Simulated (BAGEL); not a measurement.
# triplet C2HClOS, step by step

Aim: a series of 12 runs (UHF/cc-pVDZ, HF/aug-cc-pVDZ, UHF/aug-cc-pVDZ, HF/cc-pVTZ, UHF/cc-pVTZ, HF/aug-cc-pVTZ, UHF/aug-cc-pVTZ, HF/def2-SVP) of C2HClOS. 

The calculation is run with BAGEL 1.2.2.

## 1. The system as given

C2HClOS has 6 atoms, charge 0, and is taken as a triplet. SMILES of the parent species: `S=C1OC1Cl`. The shape is that of a PBE0-D4/def2-TZVP optimisation. That shape belongs to the parent species and isn't relaxed for this state.

Bond lengths: S1–C2 1.584 Å, C2–O3 1.331 Å, C2–C4 1.440 Å, O3–C4 1.460 Å, C4–Cl5 1.726 Å, C4–H6 1.084 Å. Angles: S1–C2–O3 140.6°, S1–C2–C4 155.9°, O3–C2–C4 63.4°, C2–O3–C4 61.9°, C2–C4–O3 54.7°, C2–C4–Cl5 121.4°, O3–C4–Cl5 116.7°, C2–C4–H6 122.4°, O3–C4–H6 114.3°, Cl5–C4–H6 113.2°.

## 2. A single-point energy at UHF/cc-pVDZ (density fitting with tzvpp-jkfit, property spin gap) (run 1)

Contents of job.json:

```json
{ "bagel": [

{
  "title": "molecule",
  "basis": "cc-pvdz.json",
  "df_basis": "tzvpp-jkfit",
  "angstrom": true,
  "geometry": [
    { "atom": "S", "xyz": [      -0.684100,      -1.636300,       1.568100 ] },
    { "atom": "C", "xyz": [      -0.411400,      -0.600000,       0.400900 ] },
    { "atom": "O", "xyz": [      -1.050600,       0.045600,      -0.571900 ] },
    { "atom": "C", "xyz": [       0.376000,       0.301100,      -0.399600 ] },
    { "atom": "Cl", "xyz": [       0.818900,       1.865800,       0.178800 ] },
    { "atom": "H", "xyz": [       0.993200,      -0.040200,      -1.222400 ] }
  ]
},

{ "title": "uhf", "nopen": 2 },

{ "title": "print", "file": "orbitals.molden", "orbitals": true }

]}
```

The basis set cc-pVDZ is read from a file made from the Basis Set Exchange's data (not shown).

Run with:

```console
$ BAGEL_NUM_THREADS=1 BAGEL job.json > job.out
```

Log:

```text
* using 1 threads per process

  ===============================================================
  ===============================================================

  *** Geometry ***

  { "atom" : "S", "xyz" : [     -1.292762,     -3.092159,      2.963280 ] },
  { "atom" : "C", "xyz" : [     -0.777433,     -1.133836,      0.757591 ] },
  { "atom" : "O", "xyz" : [     -1.985346,      0.086172,     -1.080734 ] },
  { "atom" : "C", "xyz" : [      0.710537,      0.568997,     -0.755135 ] },
  { "atom" : "Cl", "xyz" : [      1.547497,      3.525851,      0.337883 ] },
  { "atom" : "H", "xyz" : [      1.876876,     -0.075967,     -2.310001 ] },

  Number of auxiliary basis functions:      501

  Since a DF basis is specified, we compute 2- and 3-index integrals:
    o Being stored without compression. Storage requirement is 0.028 GB

  Number of basis functions:       83
  Number of electrons      :       54

    * METHOD: MOLECULE                             0.21

  *** Open-shell HF ***

  === Nuclear Repulsion ===
   248.8659556033

      * DIIS with orbital gradients will be used.

  === UHF iteration (cc-pvdz.json) ===
      0      -1007.86345545          0.02398109           0.18
      1      -1007.97191883          0.01975677           0.18
      2      -1008.01144525          0.01415163           0.16
      3      -1008.04895758          0.00202356           0.16
      4      -1008.05342201          0.00086186           0.14
      5      -1008.05440769          0.00047013           0.13
      6      -1008.05485672          0.00018653           0.13
      7      -1008.05494702          0.00009656           0.14
      8      -1008.05498497          0.00005412           0.13
      9      -1008.05500027          0.00002892           0.13
[... 19 lines of this table left out ...]
     29      -1008.05500578          0.00000003           0.13
     30      -1008.05500578          0.00000002           0.13
     31      -1008.05500578          0.00000001           0.13
     32      -1008.05500578          0.00000001           0.14
    * SCF iteration converged.

    * S^2 (UHF) is 2.0247

    * Permanent dipole moment:
           (   -0.509402,     0.454690,     0.036250) a.u.

    * METHOD: UHF                                  4.76

    * METHOD: PRINT                                0.01

  ===============================================================
```

Run time: 5.4 s. Hardware: 1 thread of Arm Neoverse V2, shared host; peak memory 0.12 GiB.

## 3. The singlet: the energy at HF/aug-cc-pVDZ (density fitting with tzvpp-jkfit, property spin gap) (run 2)

Contents of job.json:

```json
{ "bagel": [

{
  "title": "molecule",
  "basis": "aug-cc-pvdz.json",
  "df_basis": "tzvpp-jkfit",
  "angstrom": true,
  "geometry": [
    { "atom": "S", "xyz": [   -0.684100,   -1.636300,    1.568100 ] },
    { "atom": "C", "xyz": [   -0.411400,   -0.600000,    0.400900 ] },
    { "atom": "O", "xyz": [   -1.050600,    0.045600,   -0.571900 ] },
    { "atom": "C", "xyz": [    0.376000,    0.301100,   -0.399600 ] },
    { "atom": "Cl", "xyz": [    0.818900,    1.865800,    0.178800 ] },
    { "atom": "H", "xyz": [    0.993200,   -0.040200,   -1.222400 ] }
  ]
},
{
  "title": "hf"
},
{
  "title": "print",
  "file": "orbitals.molden",
  "orbitals": true
}

]}
```

The basis set aug-cc-pVDZ is read from a file made from the Basis Set Exchange's data (not shown).

Run with:

```console
$ BAGEL_NUM_THREADS=1 BAGEL job.json > job.out
```

Log:

```text
* using 1 threads per process

  ===============================================================
  ===============================================================

  *** Geometry ***

  { "atom" : "S", "xyz" : [     -1.292762,     -3.092159,      2.963280 ] },
  { "atom" : "C", "xyz" : [     -0.777433,     -1.133836,      0.757591 ] },
  { "atom" : "O", "xyz" : [     -1.985346,      0.086172,     -1.080734 ] },
  { "atom" : "C", "xyz" : [      0.710537,      0.568997,     -0.755135 ] },
  { "atom" : "Cl", "xyz" : [      1.547497,      3.525851,      0.337883 ] },
  { "atom" : "H", "xyz" : [      1.876876,     -0.075967,     -2.310001 ] },

  Number of auxiliary basis functions:      501

  Since a DF basis is specified, we compute 2- and 3-index integrals:
    o Being stored without compression. Storage requirement is 0.070 GB

  Number of basis functions:      132
  Number of electrons      :       54

    * METHOD: MOLECULE                             0.29

  *** RHF ***

  === Nuclear Repulsion ===
   248.8659556033

      * DIIS with orbital gradients will be used.

  === RHF iteration (aug-cc-pvdz.json) ===
      0      -1007.99807382          0.00966872           0.12
      1      -1008.09056365          0.00864966           0.12
      2      -1008.15303432          0.00147851           0.12
      3      -1008.15640867          0.00042811           0.12
      4      -1008.15667810          0.00015183           0.12
      5      -1008.15673369          0.00007601           0.12
      6      -1008.15674504          0.00003278           0.12
      7      -1008.15674766          0.00001219           0.12
      8      -1008.15674809          0.00000529           0.14
      9      -1008.15674818          0.00000237           0.17
     10      -1008.15674820          0.00000096           0.17
     11      -1008.15674820          0.00000048           0.13
     12      -1008.15674820          0.00000026           0.12
     13      -1008.15674820          0.00000013           0.12
     14      -1008.15674820          0.00000008           0.12
     15      -1008.15674820          0.00000004           0.12
     16      -1008.15674820          0.00000002           0.12
     17      -1008.15674820          0.00000001           0.12
    * SCF iteration converged.

    * Permanent dipole moment:
           (   -0.671461,    -0.172011,     0.615855) a.u.

    * METHOD: HF                                   2.49

    * METHOD: PRINT                                0.03

  ===============================================================
```

It took 3 s on 1 thread of Arm Neoverse V2, shared host; peak memory 0.19 GiB.

Runs 3 to 10 aren't shown in full; the table further down has their settings and results.

## 4. The singlet: a single-point energy at HF/def2-SVP (density fitting with tzvpp-jkfit, property dipole) (run 11)

Edit job.json of step 3 so:

```diff
@@ -4,3 +4,3 @@
   "title": "molecule",
-  "basis": "aug-cc-pvdz.json",
+  "basis": "svp",
   "df_basis": "tzvpp-jkfit",
@@ -17,3 +17,5 @@
 {
-  "title": "hf"
+  "title": "hf",
+  "thresh": 1.0e-8,
+  "multipole": 2
 },
```

Run with:

```console
$ BAGEL_NUM_THREADS=1 BAGEL job.json > job.out
```

Log:

```text
* using 1 threads per process

  ===============================================================
  ===============================================================

  *** Geometry ***

  { "atom" : "S", "xyz" : [     -1.292762,     -3.092159,      2.963280 ] },
  { "atom" : "C", "xyz" : [     -0.777433,     -1.133836,      0.757591 ] },
  { "atom" : "O", "xyz" : [     -1.985346,      0.086172,     -1.080734 ] },
  { "atom" : "C", "xyz" : [      0.710537,      0.568997,     -0.755135 ] },
  { "atom" : "Cl", "xyz" : [      1.547497,      3.525851,      0.337883 ] },
  { "atom" : "H", "xyz" : [      1.876876,     -0.075967,     -2.310001 ] },

  Number of auxiliary basis functions:      501

  Since a DF basis is specified, we compute 2- and 3-index integrals:
    o Being stored without compression. Storage requirement is 0.028 GB

  Number of basis functions:       83
  Number of electrons      :       54

    * METHOD: MOLECULE                             0.20

  *** RHF ***

  === Nuclear Repulsion ===
   248.8659556033

      * DIIS with orbital gradients will be used.

  === RHF iteration (svp) ===
      0      -1007.61803428          0.01336295           0.07
      1      -1007.67874467          0.01071387           0.07
      2      -1007.72885470          0.00147312           0.07
      3      -1007.73109713          0.00035162           0.07
      4      -1007.73125377          0.00020949           0.08
      5      -1007.73130373          0.00007566           0.08
      6      -1007.73131887          0.00003328           0.09
      7      -1007.73132086          0.00001118           0.09
      8      -1007.73132110          0.00000436           0.09
      9      -1007.73132113          0.00000168           0.08
     10      -1007.73132114          0.00000084           0.07
     11      -1007.73132114          0.00000027           0.07
     12      -1007.73132114          0.00000009           0.06
     13      -1007.73132114          0.00000005           0.07
     14      -1007.73132114          0.00000002           0.07
     15      -1007.73132114          0.00000001           0.06
    * SCF iteration converged.

    * Permanent dipole moment:
           (   -0.751724,    -0.109741,     0.538317) a.u.

    * Permanent second moment (around the center of charge):
          Qxx   -32.633641
          Qxy    -0.588437
          Qyy   -32.403726
          Qxz    -2.081629
          Qyz     1.226439
          Qzz   -30.643098

    * METHOD: HF                                   1.35

    * METHOD: PRINT                                0.01

  ===============================================================
```

Run time: 1.7 s. Hardware: 1 thread of Arm Neoverse V2, shared host; peak memory 0.12 GiB.

## 5. The singlet: the energy at HF/def2-SVP (density fitting with tzvpp-jkfit, property dipole) (run 12)

Contents of input.json:

```json
{ "bagel": [

{
  "title": "molecule",
  "basis": "svp",
  "df_basis": "tzvpp-jkfit",
  "angstrom": "true",
  "geometry": [
    { "atom": "S", "xyz": [      -0.684100,      -1.636300,       1.568100 ] },
    { "atom": "C", "xyz": [      -0.411400,      -0.600000,       0.400900 ] },
    { "atom": "O", "xyz": [      -1.050600,       0.045600,      -0.571900 ] },
    { "atom": "C", "xyz": [       0.376000,       0.301100,      -0.399600 ] },
    { "atom": "Cl", "xyz": [       0.818900,       1.865800,       0.178800 ] },
    { "atom": "H", "xyz": [       0.993200,      -0.040200,      -1.222400 ] }
  ]
},

{ "title": "hf", "thresh": 1.0e-10, "multipole": 2 },

{ "title": "print", "file": "orbitals.molden", "orbitals": "true" }

]}
```

Run with:

```console
$ BAGEL_NUM_THREADS=1 BAGEL input.json > input.out
```

Log:

```text
* using 1 threads per process

  ===============================================================
  ===============================================================

  *** Geometry ***

  { "atom" : "S", "xyz" : [     -1.292762,     -3.092159,      2.963280 ] },
  { "atom" : "C", "xyz" : [     -0.777433,     -1.133836,      0.757591 ] },
  { "atom" : "O", "xyz" : [     -1.985346,      0.086172,     -1.080734 ] },
  { "atom" : "C", "xyz" : [      0.710537,      0.568997,     -0.755135 ] },
  { "atom" : "Cl", "xyz" : [      1.547497,      3.525851,      0.337883 ] },
  { "atom" : "H", "xyz" : [      1.876876,     -0.075967,     -2.310001 ] },

  Number of auxiliary basis functions:      501

  Since a DF basis is specified, we compute 2- and 3-index integrals:
    o Being stored without compression. Storage requirement is 0.028 GB

  Number of basis functions:       83
  Number of electrons      :       54

    * METHOD: MOLECULE                             0.20

  *** RHF ***

  === Nuclear Repulsion ===
   248.8659556033

      * DIIS with orbital gradients will be used.

  === RHF iteration (svp) ===
      0      -1007.61803428          0.01336295           0.07
      1      -1007.67874467          0.01071387           0.07
      2      -1007.72885470          0.00147312           0.07
      3      -1007.73109713          0.00035162           0.07
      4      -1007.73125377          0.00020949           0.07
      5      -1007.73130373          0.00007566           0.07
      6      -1007.73131887          0.00003328           0.07
      7      -1007.73132086          0.00001118           0.07
      8      -1007.73132110          0.00000436           0.07
      9      -1007.73132113          0.00000168           0.06
     10      -1007.73132114          0.00000084           0.07
     11      -1007.73132114          0.00000027           0.06
     12      -1007.73132114          0.00000009           0.07
     13      -1007.73132114          0.00000005           0.06
     14      -1007.73132114          0.00000002           0.07
     15      -1007.73132114          0.00000001           0.07
     16      -1007.73132114          0.00000001           0.07
     17      -1007.73132114          0.00000000           0.06
     18      -1007.73132114          0.00000000           0.07
     19      -1007.73132114          0.00000000           0.07
     20      -1007.73132114          0.00000000           0.07
     21      -1007.73132114          0.00000000           0.06
    * SCF iteration converged.

    * Permanent dipole moment:
           (   -0.751724,    -0.109741,     0.538317) a.u.

    * Permanent second moment (around the center of charge):
          Qxx   -32.633642
          Qxy    -0.588435
          Qyy   -32.403724
          Qxz    -2.081628
          Qyz     1.226439
          Qzz   -30.643098

    * METHOD: HF                                   1.61

    * METHOD: PRINT                                0.01

  ===============================================================
```

Wall time 2 s (1 thread of Arm Neoverse V2, shared host); peak memory 0.12 GiB.

## 6. Overview of the runs

```tsv
run	level	property	SCF convergence threshold	partner	energy (Eh)	dipole moment (D)	wall time
1	UHF/cc-pVDZ (density fitting with tzvpp-jkfit, property spin gap)	spin gap	–	triplet	-1008.055006	1.74	5.4 s
2	HF/aug-cc-pVDZ (density fitting with tzvpp-jkfit, property spin gap)	spin gap	–	base	-1008.156748	2.36	3 s
3	UHF/aug-cc-pVDZ (density fitting with tzvpp-jkfit, property spin gap)	spin gap	–	triplet	-1008.072084	1.63	9 s
4	HF/cc-pVTZ (density fitting with tzvpp-jkfit, property spin gap)	spin gap	–	base	-1008.219282	2.36	4.2 s
5	UHF/cc-pVTZ (density fitting with tzvpp-jkfit, property spin gap)	spin gap	–	triplet	-1008.136616	1.63	14 s
6	HF/aug-cc-pVTZ (density fitting with tzvpp-jkfit, property spin gap)	spin gap	–	base	-1008.222410	2.33	8.1 s
7	UHF/aug-cc-pVTZ (density fitting with tzvpp-jkfit, property spin gap)	spin gap	–	triplet	-1008.140491	1.61	30 s
8	HF/def2-SVP (density fitting with tzvpp-jkfit, property dipole)	dipole	0.0001	base	-1007.731304	2.38	0.95 s
9	HF/def2-SVP (density fitting with tzvpp-jkfit, property dipole)	dipole	1e-05	base	-1007.731321	2.37	1.1 s
10	HF/def2-SVP (density fitting with tzvpp-jkfit, property dipole)	dipole	1e-06	base	-1007.731321	2.37	1.3 s
11	HF/def2-SVP (density fitting with tzvpp-jkfit, property dipole)	dipole	1e-08	base	-1007.731321	2.37	1.7 s
12	HF/def2-SVP (density fitting with tzvpp-jkfit, property dipole)	dipole	1e-10	base	-1007.731321	2.37	2 s
```

Convergence of the total energy of singlet C2HClOS with the SCF convergence threshold, against the last point:

```tsv
SCF convergence threshold	from the last (mEh)	wall time
0.0001 Eh	+0.017	0.95 s
1e-05 Eh	+0.000	1.1 s
1e-06 Eh	+0.000	1.3 s
1e-08 Eh	+0.000	1.7 s
1e-10 Eh	+0.000	2 s
```

Convergence of the dipole moment of singlet C2HClOS with the SCF convergence threshold, against the last point:

```tsv
SCF convergence threshold	from the last (D)	wall time
0.0001 Eh	+0.0177	0.95 s
1e-05 Eh	+0.0011	1.1 s
1e-06 Eh	+0.0001	1.3 s
1e-08 Eh	+0.0000	1.7 s
1e-10 Eh	+0.0000	2 s
```

## 7. Outcome

```
                                                        quantity           value
                                   singlet, run 12: total energy  -1007.73132 Eh
                                  singlet, run 12: dipole moment          2.37 D
                                    singlet, run 12: HOMO energy       -10.02 eV
                                    singlet, run 12: LUMO energy         1.88 eV
                                  singlet, run 12: HOMO–LUMO gap        11.90 eV
vertical energy of the triplet above the singlet, HF/aug-cc-pVDZ        2.304 eV
    vertical energy of the triplet above the singlet, HF/cc-pVTZ        2.249 eV
vertical energy of the triplet above the singlet, HF/aug-cc-pVTZ        2.229 eV
```

In words: For the total energy of singlet C2HClOS to stay within 0.01 mEh of the last point, 1e-05 Eh is the least that serves (1.1 s against 2 s). For the dipole moment of singlet C2HClOS to stay within 0.01 D of the last point, 1e-05 Eh is the least that serves (1.1 s against 2 s). Among the like runs compared (one geometry, species and surroundings), the HOMO–LUMO gap runs from 10.79 eV (HF/aug-cc-pVTZ) to 11.90 eV (HF/def2-SVP). All runs together took 81 s, the longest 30 s.
